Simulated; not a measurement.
# Molecular dynamics of CH5B

Input file:

```yaml
crystal:
  periodic: [false, false, false]
  atoms:
    - { symbol: B, position_ang: [-0.358699, 0.051033, 0.47243] }
    - { symbol: H, position_ang: [0.785697, 0.302953, 1.031424] }
    - { symbol: C, position_ang: [1.72685, 0.025489, 0.104655] }
    - { symbol: H, position_ang: [1.831756, -1.031124, -0.1726] }
    - { symbol: H, position_ang: [1.74691, 0.68476, -0.772423] }
    - { symbol: H, position_ang: [2.49889, 0.317905, 0.831984] }
    - { symbol: H, position_ang: [-0.480403, -0.351116, -0.660572] }
basis:
  gaussian: { orbitals: def2-SVP }
hamiltonian:
  xc: b3lyp
  dispersion: d4
md:
  timestep: 0.5
  n_steps: 200
  ensemble: nve
  temperature: 300.0
  initial_velocities: maxwell_boltzmann
  seed: 7664
```

Run as:

```bash
$ dft run input.yaml --threads 1 --pin off --max-ram 2048MiB --backend cpu --events-out ev --progress --plain --runs-dir out
```

It starts at the highest image of a converged band. Of that band: Neighbouring images differ by up to 2.2 eV, so the band resolves the path poorly. A vibrational analysis at the climbing image gives one clearly imaginary mode, 981i cm⁻¹: a first-order saddle point.

Output, in part (step lines, the closing report, with atoms numbered from 0):

```
md step     0: t =     0.00 fs  T =   300.0 K  F+E_penalty+E_count = -1789.05026726 eV  E_kin = 0.193890 eV  conserved = -1788.85637727 eV  (23 SCF iters)
[... lines left out ...]
Total energy: -1789.27684586 eV, -65.7547112698 hartree
Atom 0 at    -1.810222     0.016906     0.569531 Å, force    -0.080507     0.263448     1.785049 eV/Å
Atom 1 at     2.364734     0.365817     1.029640 Å, force    -0.254558    -0.037352     0.143832 eV/Å
Atom 2 at     2.774406     0.050307     0.068141 Å, force     0.722131    -0.383924    -0.652471 eV/Å
Atom 3 at     2.702757    -1.049587    -0.080194 Å, force    -0.292704     0.377540     0.187300 eV/Å
Atom 4 at     2.280137     0.570430    -0.783334 Å, force     0.229768    -0.150482     0.422175 eV/Å
Atom 5 at     3.867808     0.259997     0.071740 Å, force    -0.422470     0.193598    -0.101147 eV/Å
Atom 6 at    -1.748484    -0.153016    -0.586284 Å, force     0.098341    -0.262828    -1.784737 eV/Å
Dipole moment:     0.035297    -0.056584    -0.363397 e Å
```

The steps, from the saved trajectory:

| time (fs) | T (K) | potential energy less start (eV) | conserved less start (meV/atom) |
| --- | --- | --- | --- |
| 0 | 300 | 0.000 | 0.00 |
| 3 | 99 | 0.132 | 0.24 |
| 6 | 157 | 0.093 | 0.07 |
| 9 | 97 | 0.132 | 0.20 |
| 12 | 260 | 0.026 | 0.08 |
| 15 | 200 | 0.066 | 0.17 |
| 18 | 258 | 0.028 | 0.11 |
| 21 | 329 | -0.018 | 0.14 |
| 24 | 424 | -0.079 | 0.16 |
| 27 | 540 | -0.154 | 0.06 |
| 30 | 456 | -0.099 | 0.21 |
| 33 | 610 | -0.200 | 0.09 |
| 36 | 599 | -0.192 | 0.17 |
| 39 | 713 | -0.266 | 0.11 |
| 42 | 697 | -0.256 | 0.12 |
| 45 | 695 | -0.255 | 0.13 |
| 48 | 736 | -0.281 | 0.13 |
| 51 | 726 | -0.274 | 0.16 |
| 54 | 797 | -0.320 | 0.09 |
| 57 | 668 | -0.237 | 0.18 |
| 60 | 729 | -0.277 | 0.11 |
| 63 | 760 | -0.296 | 0.12 |
| 66 | 721 | -0.271 | 0.15 |
| 69 | 713 | -0.266 | 0.09 |
| 72 | 616 | -0.203 | 0.21 |
| 75 | 785 | -0.313 | 0.07 |
| 78 | 700 | -0.257 | 0.14 |
| 81 | 632 | -0.214 | 0.17 |
| 84 | 668 | -0.237 | 0.09 |
| 87 | 686 | -0.248 | 0.15 |
| 90 | 747 | -0.288 | 0.08 |
| 93 | 574 | -0.176 | 0.20 |
| 96 | 659 | -0.231 | 0.12 |
| 99 | 681 | -0.245 | 0.12 |

All steps were run. The conserved energy stayed within 0.25 meV per atom of its start (net change 0.18 meV per atom), so the integration is sound. The kinetic energy rose, since the run started high on the potential surface and went downhill. It ends in pieces (BH + CH4), so much of that is their flight and rotation, not heat. A run of 0.1 ps of so small a system gives no equilibrium averages. The orbitals stay closed-shell, which can raise the energy where a bond breaks towards radicals; this wasn't checked here.

Between its relaxed ends the band would form H2–C3 and break B1–H2, B1–C3. These pairs go: H2–C3 1.35 → 1.09 Å, B1–H2 1.30 → 4.21 Å, B1–C3 2.12 → 4.61 Å. In the last frame they stand as after the step (other bonds may differ from the relaxed reactants and products). It ends as BH + CH4. Pairs count as bonded within 1.25 times the sum of covalent radii (0.12 Å more for H–H).

Last frame:

```xyz
7
Properties=species:S:1:pos:R:3
B -1.810 0.017 0.570
H 2.365 0.366 1.030
C 2.774 0.050 0.068
H 2.703 -1.050 -0.080
H 2.280 0.570 -0.783
H 3.868 0.260 0.072
H -1.748 -0.153 -0.586
```

Time of the run: 2.7 min on 1 thread of Arm Neoverse V2, with other jobs on the host, peak memory 0.093 GiB.
